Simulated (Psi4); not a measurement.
# HO2 (hydroperoxy): UB2PLYP/cc-pVQZ (density fitting, density fitting for correlation, sweep point 3)

Aim: the vertical doublet–quartet gap of HO2 (hydroperoxy) at UB2PLYP/cc-pVQZ (density fitting, density fitting for correlation, sweep point 3), from 2 runs. 

The calculation is run with Psi4 1.11.

**1. The system as given**

HO2: 3 atoms, total charge 0, spin state doublet. SMILES: `[O]O`. The coordinates come from a PBE0-D4/def2-TZVP relaxation.

Bond lengths: O1–O2 1.309 Å, O2–H3 0.975 Å. Angles: O1–O2–H3 105.8°.

**2. A single-point energy at UB2PLYP/cc-pVQZ (density fitting, density fitting for correlation, sweep point 3)**

Contents of input.in:

```
memory 1.6 GB

molecule geom {
  0 2
  O     -0.355150     0.941950    -0.088650
  O     -0.244540    -0.359400    -0.172440
  H      0.599690    -0.582550     0.261090
  units angstrom
  symmetry c1
}

set {
  basis                cc-pVQZ
  reference            uks
  puream               true
  scf_type             df
  dft_radial_points    99
  dft_spherical_points 590
  num_frozen_docc      2
  maxiter              100
}

e_tot, wfn = energy("b2plyp", return_wfn=True)
print_variables()
```

Launch:

```console
$ psi4 input.in input.out -n 1
```

input.out:

```text
[...]
  Running in c1 symmetry.
[...]
  Nuclear repulsion =   32.530556905833272
[...]
  Multiplicity = 2
[...]
  Nalpha       = 9
  Nbeta        = 8
[...]
    Number of basis functions: 140
[...]
   @DF-UKS iter   1:  -150.69245095770157   -5.16511e-01   2.23986e-03 DIIS/ADIIS
[...]
   @DF-UKS iter  10:  -150.73609674796020   -5.61748e-08   4.47403e-07 DIIS
[...]
   @S^2 Observed:                7.574872535E-01
[...]
    Orbital Energies [Eh]
    ---------------------
    Alpha Occupied:
       1A    -19.849255     2A    -19.827772     3A     -1.369482
       4A     -1.012359     5A     -0.659565     6A     -0.611513
       7A     -0.571903     8A     -0.400315     9A     -0.393242
    Alpha Virtual:
      10A      0.048272    11A      0.180081    12A      0.347986
      13A      0.383395    14A      0.417900    15A      0.424325
      16A      0.472198    17A      0.518450    18A      0.519358
      19A      0.563015    20A      0.634064    21A      0.684579
      22A      0.865988    23A      0.978849    24A      1.036183
      25A      1.093357    26A      1.162753    27A      1.222182
[...]
  @DF-UKS Final Energy:  -150.73609674796020
   => Energetics <=
    Nuclear Repulsion Energy =             32.5305569058332722
    One-Electron Energy =                -271.8636480227487482
    Two-Electron Energy =                  96.9519495896296633
    DFT Exchange-Correlation Energy =      -8.3549552206743769
    Empirical Dispersion Energy =           0.0000000000000000
    VV10 Nonlocal Energy =                  0.0000000000000000
    Total Energy =                       -150.7360967479602039
[...]
 Multipole Moments:
 ------------------------------------------------------------------------------------
     Multipole            Electronic (a.u.)      Nuclear  (a.u.)        Total (a.u.)
 ------------------------------------------------------------------------------------
 L = 1.  Multiply by 2.5417464519 to convert [e a0] to [Debye]
 Dipole X            :         -0.1882832            0.8880226            0.6997393
 Dipole Y            :          0.3337583           -0.7976444           -0.4638861
 Dipole Z            :          0.0000000           -0.0000000            0.0000000
 Magnitude           :                                                    0.8395388
[...]
```

Wall time 22 s (1 thread of Intel Xeon at 2.70GHz, shared host); peak memory 0.88 GiB.

**3. The quartet, same level**

Contents of ho2.in:

```
memory 1600 MB

molecule system {
  0 4
  O     -0.355150     0.941950    -0.088650
  O     -0.244540    -0.359400    -0.172440
  H      0.599690    -0.582550     0.261090
  symmetry c1
}

set {
  reference            uks
  puream               true
  scf_type             df
  dft_radial_points    99
  dft_spherical_points 590
  num_frozen_docc      2
  maxiter              100
}

energy("b2plyp/cc-pVQZ")
```

Launch:

```console
$ psi4 -n 1 ho2.in ho2.out
```

ho2.out:

```text
[...]
  Running in c1 symmetry.
[...]
  Nuclear repulsion =   32.530556905833272
[...]
  Multiplicity = 4
[...]
  Nalpha       = 10
  Nbeta        = 7
[...]
    Number of basis functions: 140
[...]
   @DF-UKS iter   1:  -150.46490424106261   -2.88964e-01   2.05359e-03 ADIIS/DIIS
[...]
   @DF-UKS iter  13:  -150.50421840699616   -1.59974e-07   4.85844e-07 DIIS
[...]
   @S^2 Observed:                3.772364983E+00
[...]
    Orbital Energies [Eh]
    ---------------------
    Alpha Occupied:
       1A    -19.959844     2A    -19.902055     3A     -1.478092
       4A     -1.124228     5A     -0.760343     6A     -0.696584
       7A     -0.696375     8A     -0.549598     9A     -0.491202
      10A     -0.128017
    Alpha Virtual:
      11A      0.062638    12A      0.317831    13A      0.333259
      14A      0.346323    15A      0.384366    16A      0.416683
      17A      0.467514    18A      0.482370    19A      0.546484
      20A      0.603435    21A      0.648502    22A      0.813342
      23A      0.954933    24A      0.979032    25A      1.026122
[...]
  @DF-UKS Final Energy:  -150.50421840699616
   => Energetics <=
    Nuclear Repulsion Energy =             32.5305569058332722
    One-Electron Energy =                -270.4731822134507411
    Two-Electron Energy =                  95.7629012865169216
    DFT Exchange-Correlation Energy =      -8.3244943858956120
    Empirical Dispersion Energy =           0.0000000000000000
    VV10 Nonlocal Energy =                  0.0000000000000000
    Total Energy =                       -150.5042184069961593
[...]
 Multipole Moments:
 ------------------------------------------------------------------------------------
     Multipole            Electronic (a.u.)      Nuclear  (a.u.)        Total (a.u.)
 ------------------------------------------------------------------------------------
 L = 1.  Multiply by 2.5417464519 to convert [e a0] to [Debye]
 Dipole X            :         -1.1161532            0.8880226           -0.2281306
 Dipole Y            :          1.3210778           -0.7976444            0.5234333
 Dipole Z            :          0.0000000           -0.0000000            0.0000000
 Magnitude           :                                                    0.5709869
[...]
```

Run time: 22 s. Hardware: 1 thread of Intel Xeon at 2.70GHz, shared host; peak memory 0.88 GiB.

**4. Outcome**

Level: UB2PLYP/cc-pVQZ (density fitting, density fitting for correlation, sweep point 3), 2 core orbitals frozen.

```
                                                         quantity          value
                                            doublet: total energy  -150.89418 Eh
doublet: HOMO energy (SCF part's orbitals) (highest over α and β)      -10.03 eV
 doublet: LUMO energy (SCF part's orbitals) (lowest over α and β)       -0.73 eV
                                                    doublet: ⟨S²⟩          0.757
                                            quartet: total energy  -150.66210 Eh
quartet: HOMO energy (SCF part's orbitals) (highest over α and β)       -3.48 eV
 quartet: LUMO energy (SCF part's orbitals) (lowest over α and β)       -3.10 eV
                                                    quartet: ⟨S²⟩          3.772
                 vertical energy of the quartet above the doublet       6.315 eV
```

In words: At this shape the quartet lies 6.32 eV (146 kcal/mol) above the doublet.
